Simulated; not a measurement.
System: zinc-blende CuCl. Method: r²SCAN (PAW).

Settings: plane-wave cutoff 500 eV, 6×8×1 k mesh (along the axes of the cell as run), gaussian smearing 0.02 eV, scalar-relativistic PAW data made under PBE.

Q: Estimate the ionisation potential of the slab that the calculation returns.

A: 
- ionisation potential of the slab: 5.10 eV

The computed numbers hold no vibrational or temperature effects.
